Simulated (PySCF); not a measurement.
Level of theory: ωB97X-D3(BJ)/def2-TZVP single points in PySCF, grid level 2; every species was optimised with PBE0-D3(BJ)/def2-SVP. ωB97X-D3(BJ) is ωB97X-V with D3(BJ) in place of VV10. Enthalpies at 298.15 K use unscaled PBE0-D3(BJ)/def2-SVP harmonic frequencies.

Task: Rank by proton affinities (298 K, kJ/mol) at the best site tried, lowest first.
A. dimethyl sulfoxide, `CS(C)=O` (C2H6OS)
B. `CNC=O` (C2H5NO)
C. water, `O` (H2O)
D. `COCC#N` (C3H5NO)
E. diphosphine, `PP` (H4P2)
F. acrylonitrile, `C=CC#N` (C3H3N)

Result: C (701), D (784), F (800), E (846), B (871), A (900).

Sites or products: N-methylformamide: `CNC=[OH+]`; methoxyacetonitrile: `COCC#[NH+]`; dimethyl sulfoxide: `CS(C)=[OH+]`; acrylonitrile: `C=CC#[NH+]`; diphosphine: `P[PH3+]`; water: [H3O]+.

Others at the same level:
| molecule | proton affinities (298 K, kJ/mol) at the best site tried |
| --- | --- |
| `CSCC#N` (C3H5NS) | 800 |
| `NN` (H4N2) | 873 |

Run times: 8 timed runs behind this (inputs of 3 to 10 atoms) needed 5.2 s to 12 min of wall time each (median 2.5 min), on one thread of various AMD EPYC, Arm Neoverse and Intel Xeon processors. The hosts were shared with other jobs, which can slow a run.
